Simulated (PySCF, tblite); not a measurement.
# C₃H₇P: metal-cation adducts, part 2 of 3

tblite 0.8.0 and PySCF 2.14.0. Atoms count from 0. Earlier steps stand in the parts before.

## (11) Geometry optimisation with GFN2-xTB

This step treats C₃H₇NaP+, `C=C(C)P.[Na+]`.

Job settings and geometry (Å):

```
{"job": {"kind": "relax", "xc": "GFN2-xTB", "basis": "xTB"}, "charge": 1, "multiplicity": 1}
C      0.328000     1.600300    -0.096400
C      0.167700     0.283700    -0.059200
C     -1.120500    -0.415000     0.179400
P      1.708500    -0.716900    -0.261200
H      1.282600     2.074700    -0.236100
H     -0.565100     2.267100     0.010400
H     -1.114300    -1.027500     1.072500
H     -1.948800     0.326700     0.281200
H     -1.361800    -1.089800    -0.664700
H      1.469300    -1.630000     0.858000
H      1.170800    -1.673200    -1.189900
Na     1.003600     2.396600     2.183000
```

The log of the run:

```text
step      E/eV     max force
  0    -334.74757    1.700
  1    -334.83274    0.692
  2    -334.86197    0.526
  3    -334.87934    0.458
  4    -334.89290    0.496
  5    -334.90459    0.263
  6    -334.90920    0.169
  7    -334.91236    0.162
  8    -334.91660    0.260
  9    -334.92299    0.323
 10    -334.93037    0.296
 11    -334.93730    0.209
 12    -334.94372    0.181
 13    -334.95033    0.256
 14    -334.95639    0.228
 15    -334.96062    0.152
 16    -334.96440    0.171
 17    -334.97014    0.278
 18    -334.98035    0.387
 19    -334.99645    0.519
 20    -335.01638    0.593
 21    -335.03938    0.513
 22    -335.06726    0.504
 23    -335.10887    0.866
 24    -335.15861    0.929
 25    -335.13164    1.779
 26    -335.21351    0.784
 27    -335.22685    0.442
 28    -335.24821    0.346
 29    -335.25752    0.257
 30    -335.26556    0.244
 31    -335.27789    0.278
 32    -335.28394    0.225
 33    -335.28986    0.226
 34    -335.29486    0.178
 35    -335.29982    0.171
 36    -335.30377    0.161
 37    -335.30717    0.174
 38    -335.31064    0.207
 39    -335.31520    0.190
 40    -335.32042    0.189
 41    -335.32530    0.236
 42    -335.32958    0.237
 43    -335.33395    0.220
 44    -335.33827    0.227
 45    -335.34167    0.151
 46    -335.34391    0.119
 47    -335.34606    0.135
 48    -335.34906    0.175
 49    -335.35304    0.192
 50    -335.35701    0.166
 51    -335.36093    0.161
 52    -335.36354    0.118
 53    -335.36514    0.113
 54    -335.36659    0.091
 55    -335.36825    0.086
 56    -335.36981    0.095
 57    -335.37111    0.110
 58    -335.37209    0.077
 59    -335.37308    0.097
 60    -335.37430    0.098
 61    -335.37602    0.150
 62    -335.37821    0.182
 63    -335.38052    0.146
 64    -335.38284    0.142
 65    -335.38548    0.160
 66    -335.38857    0.159
 67    -335.39144    0.165
 68    -335.39343    0.104
 69    -335.39473    0.101
 70    -335.39611    0.108
 71    -335.39799    0.140
 72    -335.40052    0.138
 73    -335.40335    0.153
 74    -335.40604    0.146
 75    -335.40793    0.099
 76    -335.41014    0.117
 77    -335.41196    0.166
 78    -335.41383    0.125
 79    -335.41526    0.091
 80    -335.41663    0.086
 81    -335.41776    0.073
 82    -335.41858    0.066
 83    -335.41907    0.050
 84    -335.41940    0.049
 85    -335.41966    0.048
 86    -335.41998    0.053
 87    -335.42058    0.065
 88    -335.42192    0.085
 89    -335.42371    0.101
 90    -335.42593    0.139
 91    -335.42820    0.150
 92    -335.42985    0.148
 93    -335.43220    0.149
 94    -335.43432    0.135
 95    -335.43935    0.174
 96    -335.44348    0.162
 97    -335.44766    0.139
 98    -335.44967    0.080
 99    -335.45063    0.073
100    -335.45121    0.068
101    -335.45183    0.068
102    -335.45234    0.081
103    -335.45280    0.067
104    -335.45331    0.073
105    -335.45393    0.081
106    -335.45458    0.081
107    -335.45572    0.085
108    -335.45708    0.085
109    -335.45799    0.046
110    -335.45826    0.021
111    -335.45833    0.022
112    -335.45839    0.022
113    -335.45851    0.024
114    -335.45872    0.037
115    -335.45913    0.056
116    -335.46000    0.087
117    -335.46179    0.103
118    -335.46333    0.176
119    -335.46599    0.094
120    -335.46776    0.067
121    -335.46755    0.133
122    -335.46840    0.029
123    -335.46852    0.057
124    -335.46867    0.058
125    -335.46882    0.048
126    -335.46902    0.044
127    -335.46926    0.037
128    -335.46944    0.020
129    -335.46948    0.038
130    -335.46955    0.017
131    -335.46958    0.013
132    -335.46965    0.022
133    -335.46967    0.017
134    -335.46969    0.012
135    -335.46970    0.008
```

Along the way: (not every step is listed)

```
step  energy from step 0 (eV)  largest force (eV/Å)
   0                   0.0000                1.7002
   1                  -0.0852                0.6921
   2                  -0.1144                0.5262
   3                  -0.1318                0.4576
   4                  -0.1453                0.4957
   5                  -0.1570                0.2626
   6                  -0.1616                0.1692
   7                  -0.1648                0.1617
   8                  -0.1690                0.2604
  20                  -0.2688                0.5926
  32                  -0.5364                0.2247
  44                  -0.5907                0.2270
  56                  -0.6222                0.0948
  68                  -0.6459                0.1037
  80                  -0.6691                0.0856
  92                  -0.6823                0.1481
 104                  -0.7057                0.0734
 116                  -0.7124                0.0875
 128                  -0.7219                0.0199
 130                  -0.7220                0.0166
 131                  -0.7220                0.0130
 132                  -0.7221                0.0222
 133                  -0.7221                0.0175
 134                  -0.7221                0.0115
 135                  -0.7221                0.0079
```

Close pairs (by a distance rule), those that changed most:

```csv
bond,before (Å),after (Å),change (Å)
C0–Na11,2.507,3.856,+1.349
P3–Na11,4.021,2.768,-1.252
H4–Na11,2.456,3.120,+0.664
P3–H9,1.464,1.388,-0.076
P3–H10,1.437,1.388,-0.049
C0–H5,1.120,1.077,-0.042
C2–H7,1.116,1.086,-0.030
C1–P3,1.848,1.818,-0.030
```

The final coordinates are the input of the step that follows.

## (12) Infrared spectrum with GFN2-xTB

Job settings and geometry (Å):

```
{"job": {"kind": "ir", "xc": "GFN2-xTB", "basis": "xTB"}, "charge": 1, "multiplicity": 1}
C     -0.164298     1.739700     0.005818
C     -0.093746     0.418935     0.107022
C     -1.225696    -0.518325    -0.173718
P      1.460795    -0.374008     0.617173
H      0.686299     2.380883     0.220662
H     -1.072105     2.236551    -0.294171
H     -1.459270    -1.109851     0.712291
H     -2.115216     0.029649    -0.471175
H     -0.958365    -1.210888    -0.972676
H      0.938350    -1.254331     1.554962
H      1.513891    -1.356812    -0.361681
Na     3.509503     1.415222     1.132743
```

The log of the run:

```text
mode    cm-1     km/mol
  1      41.1      5.82
  2      54.0     13.09
  3     119.8      0.37
  4     152.0     19.41
  5     217.0     26.39
  6     310.3      1.61
  7     372.9      1.35
  8     382.8      0.01
  9     645.3      2.10
 10     660.1      2.38
 11     827.6      5.53
 12     835.1     21.13
 13     900.7     39.33
 14     928.7      3.87
 15    1000.5     19.85
 16    1026.0      0.33
 17    1136.9     24.73
 18    1171.9     10.10
 19    1375.6      9.50
 20    1397.2     12.88
 21    1449.5     20.54
 22    1451.4      6.67
 23    1675.3      2.29
 24    2332.1     87.74
 25    2334.1     45.31
 26    2972.7     41.14
 27    2994.4      4.13
 28    3007.3      6.02
 29    3058.2      3.61
 30    3113.7      3.34
ZPE 226.956  H(298)-E 250.713  G(298)-E 141.826 kJ/mol  S 365.21 J/(mol K)
```

Which atoms move in the most intense modes:

```
cm⁻¹  km/mol                      atoms
 217    26.4          H10 40 %, H9 40 %
 835    21.1          H9 44 %, H10 40 %
 901    39.3  H5 51 %, H4 22 %, C0 22 %
1137    24.7          H9 48 %, H10 48 %
1450    20.5  H7 52 %, H6 21 %, H8 21 %
2332    87.7          H9 78 %, H10 19 %
2334    45.3          H10 78 %, H9 19 %
2973    41.1                    H4 92 %
```

## (13) Geometry optimisation at PBE0-D3(BJ)/def2-SVP

This step treats C₃H₇NaP+, `C=C(C)P.[Na+]`.

The job, as its differences from that of step 12:

```diff
@@ -1,2 +1,2 @@
-{"job": {"kind": "ir", "xc": "GFN2-xTB", "basis": "xTB"}, "charge": 1, "multiplicity": 1}
+{"job": {"xc": "PBE0", "basis": "def2-SVP", "d3": "d3bj", "grid": 1, "kind": "geom"}, "charge": 1, "multiplicity": 1}
 C     -0.164298     1.739700     0.005818
```

The log of the run:

```text
step   0  E = -621.34788376  max force = 0.015299
step   1  E = -621.35151019  max force = 0.002897
step   2  E = -621.35175298  max force = 0.001642
step   3  E = -621.35176615  max force = 0.000543
step   4  E = -621.35175317  max force = 0.000577
step   5  E = -621.35176099  max force = 0.000364
step   6  E = -621.35175815  max force = 0.000139
optimisation converged
```

It took 31 s on 1 thread of Arm Neoverse V1, shared host.

The steps of the relaxation:

```csv
step,energy from step 0 (eV),largest force component (eV/Å)
0,0.0000,0.7867
1,-0.0987,0.1490
2,-0.1053,0.0844
3,-0.1056,0.0279
4,-0.1053,0.0297
5,-0.1055,0.0187
6,-0.1054,0.0071
```

Distances of close pairs at the start and the end, largest changes first:

| bond | before (Å) | after (Å) | change (Å) |
| --- | --- | --- | --- |
| P3–Na11 | 2.768 | 2.824 | +0.055 |
| P3–H10 | 1.388 | 1.423 | +0.035 |
| P3–H9 | 1.388 | 1.423 | +0.034 |
| C0–H5 | 1.077 | 1.094 | +0.017 |
| C2–H7 | 1.086 | 1.099 | +0.013 |
| C0–C1 | 1.327 | 1.338 | +0.012 |
| C2–H8 | 1.091 | 1.102 | +0.011 |
| C2–H6 | 1.091 | 1.102 | +0.011 |

The next job starts from the end point, and lists it.

| at the end point | value |
| --- | --- |
| point group (found at 0.08 Å tolerance) | Cs |
| rotational constants (GHz, main isotopes) | 6.581, 1.520, 1.258 |

## (14) Single point (C₃H₇NaP+): wB97X-D3(BJ)/def2-TZVP

Geometry: PBE0-D3(BJ)/def2-SVP.

Job settings and geometry (Å):

```
{"job": {"kind": "sp", "xc": "wB97X", "basis": "def2-TZVP", "d3": "d3bj", "grid": 2}, "charge": 1, "multiplicity": 1}
C     -0.188894     1.745755    -0.008614
C     -0.133780     0.412412     0.093555
C     -1.273892    -0.505409    -0.218727
P      1.438188    -0.337068     0.648340
H      0.662174     2.391924     0.226126
H     -1.104253     2.248360    -0.336253
H     -1.545041    -1.116592     0.657035
H     -2.161085     0.063824    -0.529309
H     -1.010991    -1.203962    -1.029451
H      1.003606    -1.219384     1.676210
H      1.647720    -1.346021    -0.333156
Na     3.688244     1.265625     1.233938
```

The log of the run:

```text
coarse grid: 10848 points
cycle   1  E = -622.1084964919  dE =  5.060e-01  |g| = 2.566e-01  |ddm| = 2.414e+00
cycle   2  E = -622.1285590129  dE = -2.006e-02  |g| = 1.392e-01  |ddm| = 4.285e-01
cycle   3  E = -622.1326986700  dE = -4.140e-03  |g| = 4.889e-02  |ddm| = 1.297e-01
cycle   4  E = -622.1334100276  dE = -7.114e-04  |g| = 1.970e-02  |ddm| = 6.445e-02
cycle   5  E = -622.1335080017  dE = -9.797e-05  |g| = 3.124e-03  |ddm| = 1.980e-02
cycle   6  E = -622.1335136310  dE = -5.629e-06  |g| = 1.274e-03  |ddm| = 6.934e-03
final grid: 94472 points
cycle   7  E = -622.1302935891  dE = -3.069e-05  |g| = 3.177e-03  |ddm| = 3.517e-02
cycle   8  E = -622.1302948823  dE = -1.293e-06  |g| = 2.239e-03  |ddm| = 4.339e-03
cycle   9  E = -622.1302959772  dE = -1.095e-06  |g| = 2.703e-04  |ddm| = 1.485e-03
cycle  10  E = -622.1302959939  dE = -1.670e-08  |g| = 1.780e-04  |ddm| = 4.027e-04
cycle  11  E = -622.1302960021  dE = -8.116e-09  |g| = 2.869e-05  |ddm| = 1.504e-04
converged SCF energy = -622.1302960021
```

Wall time 9.8 s (1 thread of Arm Neoverse V1, shared host); peak memory 0.94 GiB.

## (15) Optimising the geometry with GFN2-xTB

This step treats C₃H₇PZn (+2), `C=C(C)P.[Zn+2]`.

Job settings and geometry (Å):

```
{"job": {"kind": "relax", "xc": "GFN2-xTB", "basis": "xTB"}, "charge": 2, "multiplicity": 1}
C      0.328000     1.600300    -0.096400
C      0.167700     0.283700    -0.059200
C     -1.120500    -0.415000     0.179400
P      1.708500    -0.716900    -0.261200
H      1.282600     2.074700    -0.236100
H     -0.565100     2.267100     0.010400
H     -1.114300    -1.027500     1.072500
H     -1.948800     0.326700     0.281200
H     -1.361800    -1.089800    -0.664700
H      1.469300    -1.630000     0.858000
H      1.170800    -1.673200    -1.189900
Zn     0.790900     1.741600     1.892300
```

The log of the run:

```text
step      E/eV     max force
  0    -323.05099    4.152
  1    -323.35599    1.603
  2    -323.46140    1.093
  3    -323.62852    0.909
  4    -323.69064    0.862
  5    -323.82613    0.746
  6    -323.85975    0.573
  7    -323.89093    0.558
  8    -323.92661    0.628
  9    -323.98569    0.747
 10    -324.03601    0.607
 11    -324.08165    0.607
 12    -324.13264    0.464
 13    -324.16567    0.485
 14    -324.19697    0.463
 15    -324.22993    0.529
 16    -324.26640    0.659
 17    -324.31341    0.793
 18    -324.37531    0.797
 19    -324.45171    1.068
 20    -324.54177    0.919
 21    -324.62806    0.752
 22    -324.69373    0.574
 23    -324.72974    0.682
 24    -324.76433    0.652
 25    -324.79993    0.484
 26    -324.84719    0.515
 27    -324.86989    0.578
 28    -324.91821    0.584
 29    -324.97123    0.581
 30    -325.01080    0.537
 31    -325.03333    0.448
 32    -325.04434    0.396
 33    -325.06189    0.424
 34    -325.07557    0.394
 35    -325.10506    0.343
 36    -325.11928    0.418
 37    -325.13518    0.324
 38    -325.14977    0.369
 39    -325.16851    0.413
 40    -325.18147    0.344
 41    -325.18899    0.205
 42    -325.19464    0.184
 43    -325.20192    0.252
 44    -325.20987    0.283
 45    -325.21603    0.195
 46    -325.21943    0.145
 47    -325.22223    0.220
 48    -325.22589    0.235
 49    -325.23385    0.215
 50    -325.23805    0.174
 51    -325.24101    0.121
 52    -325.24319    0.142
 53    -325.24609    0.184
 54    -325.24982    0.202
 55    -325.25444    0.193
 56    -325.26008    0.238
 57    -325.26796    0.280
 58    -325.27902    0.275
 59    -325.28859    0.219
 60    -325.29322    0.266
 61    -325.29372    0.280
 62    -325.30066    0.177
 63    -325.30359    0.143
 64    -325.30643    0.143
 65    -325.30826    0.140
 66    -325.31191    0.205
 67    -325.31395    0.153
 68    -325.31519    0.077
 69    -325.31566    0.064
 70    -325.31608    0.066
 71    -325.31669    0.072
 72    -325.31727    0.063
 73    -325.31782    0.065
 74    -325.31825    0.046
 75    -325.31847    0.044
 76    -325.31862    0.048
 77    -325.31883    0.049
 78    -325.31924    0.067
 79    -325.31981    0.065
 80    -325.32025    0.036
 81    -325.32042    0.030
 82    -325.32049    0.028
 83    -325.32060    0.026
 84    -325.32084    0.044
 85    -325.32132    0.059
 86    -325.32207    0.063
 87    -325.32279    0.074
 88    -325.32332    0.065
 89    -325.32374    0.054
 90    -325.32434    0.070
 91    -325.32562    0.085
 92    -325.32759    0.089
 93    -325.32950    0.087
 94    -325.33061    0.159
 95    -325.32906    0.192
 96    -325.33260    0.092
 97    -325.33336    0.084
 98    -325.33668    0.220
 99    -325.33939    0.153
100    -325.34347    0.141
101    -325.34743    0.161
102    -325.34954    0.147
103    -325.35227    0.154
104    -325.35503    0.194
105    -325.34361    0.604
106    -325.36150    0.149
107    -325.36386    0.097
108    -325.36653    0.234
109    -325.36805    0.080
110    -325.36857    0.065
111    -325.36906    0.077
112    -325.36928    0.043
113    -325.36979    0.043
114    -325.37067    0.058
115    -325.37115    0.064
116    -325.37128    0.063
117    -325.37145    0.023
118    -325.37151    0.024
119    -325.37155    0.019
120    -325.37158    0.021
121    -325.37167    0.025
122    -325.37173    0.018
123    -325.37177    0.008
```

The steps of the relaxation: (not every step is listed)

```csv
step,energy from step 0 (eV),largest force (eV/Å)
0,0.0000,4.1519
1,-0.3050,1.6031
2,-0.4104,1.0927
3,-0.5775,0.9093
4,-0.6396,0.8615
5,-0.7751,0.7458
6,-0.8088,0.5726
7,-0.8399,0.5584
8,-0.8756,0.6279
19,-1.4007,1.0675
30,-1.9598,0.5373
41,-2.1380,0.2049
52,-2.1922,0.1419
63,-2.2526,0.1433
74,-2.2673,0.0465
85,-2.2703,0.0589
96,-2.2816,0.0916
107,-2.3129,0.0968
118,-2.3205,0.0236
119,-2.3206,0.0192
120,-2.3206,0.0210
121,-2.3207,0.0253
122,-2.3207,0.0185
123,-2.3208,0.0081
```

Close pairs (by a distance rule), those that changed most:

```
   bond  before (Å)  after (Å)  change (Å)
  C1–P3       1.848      1.716      -0.132
C0–Zn11       2.047      2.171      +0.124
  C0–C1       1.327      1.436      +0.109
  P3–H9       1.464      1.394      -0.070
 P3–H10       1.437      1.392      -0.046
  C0–H5       1.120      1.096      -0.024
  C2–H7       1.116      1.095      -0.022
  C2–H6       1.083      1.100      +0.017
```

The next job starts from the end point, and lists it.

## (16) Vibrational analysis with GFN2-xTB

Job settings and geometry (Å):

```
{"job": {"kind": "ir", "xc": "GFN2-xTB", "basis": "xTB"}, "charge": 2, "multiplicity": 1}
C      0.550422     1.412221     0.396500
C      0.192829     0.057649     0.080660
C     -1.246324    -0.318436     0.110111
P      1.369980    -1.110148    -0.361424
H      1.606223     1.692253     0.400961
H     -0.074172     2.167257    -0.093995
H     -1.701409    -0.027774     1.068702
H     -1.800760     0.222110    -0.663661
H     -1.430086    -1.382552    -0.043717
H      2.660247    -0.633593    -0.586343
H      0.819090    -2.263953    -0.911421
Zn    -0.138571     1.926746     2.390158
```

The log of the run:

```text
mode    cm-1     km/mol
  1      79.2      1.93
  2     114.5      3.56
  3     149.0      9.33
  4     237.7     13.59
  5     320.5      2.21
  6     364.8     93.11
  7     385.9      0.88
  8     401.9     68.25
  9     492.7     27.34
 10     601.3      7.19
 11     700.8     25.16
 12     726.6      2.42
 13     788.3     18.33
 14     934.4     13.01
 15     969.7     52.60
 16     994.9     11.59
 17    1007.4     11.96
 18    1202.4     45.46
 19    1242.1     99.63
 20    1358.2     93.48
 21    1361.7     20.21
 22    1393.2     42.30
 23    1424.0     41.00
 24    2242.7    150.57
 25    2336.7     29.95
 26    2890.5     35.82
 27    2897.1     58.54
 28    2943.9     15.86
 29    2973.1     47.42
 30    3017.8     15.70
ZPE 218.635  H(298)-E 241.451  G(298)-E 133.118 kJ/mol  S 363.35 J/(mol K)
```

The strongest bands and the atoms that carry them (share of the mass-weighted mode):

| cm⁻¹ | km/mol | atoms |
| --- | --- | --- |
| 365 | 93.1 | H9 28 %, C1 18 %, H10 13 %, P3 11 % |
| 402 | 68.2 | H10 24 %, C0 19 %, P3 14 %, H9 14 % |
| 970 | 52.6 | H8 31 %, C0 17 %, C2 16 %, H7 10 % |
| 1242 | 99.6 | C1 58 %, H4 13 % |
| 1358 | 93.5 | H7 23 %, H6 21 %, H4 17 %, H5 14 % |
| 2243 | 150.6 | H9 57 %, H10 41 % |
| 2897 | 58.5 | H5 69 %, H6 21 % |
| 2973 | 47.4 | H7 90 % |

## (17) Geometry optimisation at PBE0-D3(BJ)/def2-SVP

This step treats C₃H₇PZn (+2), `C=C(C)P.[Zn+2]`.

The job, as its differences from that of step 16:

```diff
@@ -1,2 +1,2 @@
-{"job": {"kind": "ir", "xc": "GFN2-xTB", "basis": "xTB"}, "charge": 2, "multiplicity": 1}
+{"job": {"xc": "PBE0", "basis": "def2-SVP", "d3": "d3bj", "grid": 1, "kind": "geom"}, "charge": 2, "multiplicity": 1}
 C      0.550422     1.412221     0.396500
```

The log of the run:

```text
step   0  E = -2237.56415348  max force = 0.022173
step   1  E = -2237.56981735  max force = 0.006930
step   2  E = -2237.57000663  max force = 0.003984
step   3  E = -2237.57024719  max force = 0.001156
step   4  E = -2237.57027425  max force = 0.000538
step   5  E = -2237.57028207  max force = 0.000534
step   6  E = -2237.57029264  max force = 0.000648
step   7  E = -2237.57030363  max force = 0.000485
step   8  E = -2237.57030898  max force = 0.000198
optimisation converged
```

It took 65 s on 1 thread of Arm Neoverse V1, shared host.

Step by step:

| step | energy from step 0 (eV) | largest force component (eV/Å) |
| --- | --- | --- |
| 0 | 0.0000 | 1.1402 |
| 1 | -0.1541 | 0.3564 |
| 2 | -0.1593 | 0.2049 |
| 3 | -0.1658 | 0.0594 |
| 4 | -0.1666 | 0.0277 |
| 5 | -0.1668 | 0.0275 |
| 6 | -0.1671 | 0.0333 |
| 7 | -0.1674 | 0.0249 |
| 8 | -0.1675 | 0.0102 |

Distances of close pairs at the start and the end, largest changes first:

```
   bond  before (Å)  after (Å)  change (Å)
C0–Zn11       2.171      2.036      -0.136
  C0–C1       1.436      1.471      +0.035
  C1–P3       1.716      1.687      -0.029
 P3–H10       1.392      1.408      +0.016
  P3–H9       1.394      1.409      +0.015
  C2–H7       1.095      1.107      +0.012
  C0–H5       1.096      1.106      +0.011
  C0–H4       1.092      1.101      +0.008
```

The final coordinates are the input of the step that follows.

```csv
at the end point,value
point group (found at 0.08 Å tolerance),C1
"rotational constants (GHz, main isotopes)","5.312, 1.083, 0.966"
```

## (18) Single point (C₃H₇PZn (+2)): wB97X-D3(BJ)/def2-TZVP

Geometry: PBE0-D3(BJ)/def2-SVP.

Job settings and geometry (Å):

```
{"job": {"kind": "sp", "xc": "wB97X", "basis": "def2-TZVP", "d3": "d3bj", "grid": 2}, "charge": 2, "multiplicity": 1}
C      0.543087     1.427041     0.458441
C      0.144071     0.053809     0.114375
C     -1.290642    -0.341681     0.113125
P      1.313112    -1.091800    -0.293705
H      1.604040     1.682083     0.313342
H     -0.100800     2.157835    -0.066322
H     -1.771448    -0.115531     1.080045
H     -1.815863     0.256996    -0.655365
H     -1.462432    -1.401889    -0.116535
H      2.608793    -0.643070    -0.616519
H      0.861427    -2.268059    -0.922526
Zn     0.181354     2.022229     2.371165
```

The log of the run:

```text
coarse grid: 46696 points
cycle   1  E = -2238.4895747135  dE =  9.755e-01  |g| = 8.269e-01  |ddm| = 2.554e+00
cycle   2  E = -2238.5007951257  dE = -1.122e-02  |g| = 1.215e+00  |ddm| = 1.165e+00
cycle   3  E = -2238.6148879398  dE = -1.141e-01  |g| = 1.074e-01  |ddm| = 3.709e-01
cycle   4  E = -2238.6174264019  dE = -2.538e-03  |g| = 6.150e-02  |ddm| = 1.689e-01
cycle   5  E = -2238.6181836903  dE = -7.573e-04  |g| = 2.391e-02  |ddm| = 6.470e-02
cycle   6  E = -2238.6183338727  dE = -1.502e-04  |g| = 6.976e-03  |ddm| = 2.581e-02
cycle   7  E = -2238.6183598421  dE = -2.597e-05  |g| = 2.248e-03  |ddm| = 1.249e-02
cycle   8  E = -2238.6183638063  dE = -3.964e-06  |g| = 1.234e-03  |ddm| = 5.670e-03
final grid: 96192 points
cycle   9  E = -2238.6183424895  dE = -3.771e-07  |g| = 1.055e-03  |ddm| = 2.026e-03
cycle  10  E = -2238.6183425584  dE = -6.890e-08  |g| = 1.345e-03  |ddm| = 1.229e-03
cycle  11  E = -2238.6183427478  dE = -1.893e-07  |g| = 2.111e-04  |ddm| = 4.893e-04
cycle  12  E = -2238.6183427597  dE = -1.198e-08  |g| = 9.250e-05  |ddm| = 1.598e-04
cycle  13  E = -2238.6183427676  dE = -7.894e-09  |g| = 1.581e-05  |ddm| = 3.294e-04
converged SCF energy = -2238.6183427676
```

Wall time 18 s (1 thread of Arm Neoverse V1, shared host); peak memory 1 GiB.

(Continued in part 3 of 3.)
